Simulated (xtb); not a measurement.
xtb input (GFN1-xTB):

```bash
xtb mol.xyz --gfn 1 --sp --chrg -1 --uhf 0
```
mol.xyz:
```
5

N     -0.01174625     0.81294535     0.09531191
N     -0.00018216    -0.67601727    -0.08700131
H     -0.81512924     1.06903052    -0.49699109
H     -0.03991350    -1.09453720     0.84805997
H      0.93854167    -0.93298988    -0.40924308
```

End of the output:

```
         :::::::::::::::::::::::::::::::::::::::::::::::::::::
         ::                     SUMMARY                     ::
         :::::::::::::::::::::::::::::::::::::::::::::::::::::
         :: total energy              -8.098589553644 Eh    ::
         :: gradient norm              0.022132849930 Eh/a0 ::
         :: HOMO-LUMO gap              4.218772290531 eV    ::
         ::.................................................::
         :: SCC energy                -8.148977204075 Eh    ::
         :: -> electrostatic           0.233821100171 Eh    ::
         :: repulsion energy           0.051010466252 Eh    ::
         :: dispersion energy         -0.000622815821 Eh    ::
         :: halogen bond corr.         0.000000000000 Eh    ::
         :: add. restraining           0.000000000000 Eh    ::
         :: total charge              -1.000000000000 e     ::
         :::::::::::::::::::::::::::::::::::::::::::::::::::::

           -------------------------------------------------
          |                Property Printout                |
           -------------------------------------------------

    * Orbital Energies and Occupations

         #    Occupation            Energy/Eh            Energy/eV
      -------------------------------------------------------------
         1        2.0000           -0.4581471             -12.4668
         2        2.0000           -0.3478367              -9.4651
         3        2.0000           -0.2578084              -7.0153
         4        2.0000           -0.1798711              -4.8945
         5        2.0000           -0.1622210              -4.4143
         6        2.0000           -0.0643175              -1.7502
         7        2.0000           -0.0054080              -0.1472 (HOMO)
         8                          0.1496290               4.0716 (LUMO)
         9                          0.2080158               5.6604
        10                          0.2371055               6.4520
        11                          0.2886405               7.8543
        12                          0.5061253              13.7724
        13                          0.6921669              18.8348
        14                          0.7815102              21.2660
      -------------------------------------------------------------
                  HL-Gap            0.1550370 Eh            4.2188 eV
             Fermi-level            0.0721105 Eh            1.9622 eV

  Mulliken/CM5 charges         n(s)   n(p)   n(d)
     1N    -0.80283 -1.00530   1.605  4.198  0.000
     2N    -0.42890 -0.79957   1.479  3.950  0.000
     3H     0.06170  0.25332   0.938  0.000  0.000
Note: The following floating-point exceptions are signalling: IEEE_DENORMAL
normal termination of xtb
     4H     0.08502  0.27577   0.915  0.000  0.000
     5H     0.08502  0.27577   0.915  0.000  0.000

Wiberg/Mayer (AO) data.
largest (>0.10) Wiberg bond orders for each atom

 ---------------------------------------------------------------------------
     #   Z sym  total        # sym  WBO       # sym  WBO       # sym  WBO
 ---------------------------------------------------------------------------
     1   7 N    2.080 --     3 H    1.022     2 N    0.957
     2   7 N    2.965 --     5 H    0.996     4 H    0.996     1 N    0.957
     3   1 H    1.040 --     1 N    1.022
     4   1 H    1.051 --     2 N    0.996
     5   1 H    1.051 --     2 N    0.996
 ---------------------------------------------------------------------------

Topologies differ in total number of bonds
Writing topology from bond orders to xtbtopo.mol

 dipole moment from electron density (au)
     X       Y       Z
   0.0674  -1.2373  -0.1065  total (Debye):    3.161

           -------------------------------------------------
          | TOTAL ENERGY               -8.098589553644 Eh   |
          | GRADIENT NORM               0.022132849930 Eh/α |
          | HOMO-LUMO GAP               4.218772290531 eV   |
           -------------------------------------------------

------------------------------------------------------------------------
------------------------------------------------------------------------
 total:
 SCF:
```

It need not be the lowest isomer of its formula. Whether it binds its extra electron was not tested at this geometry.
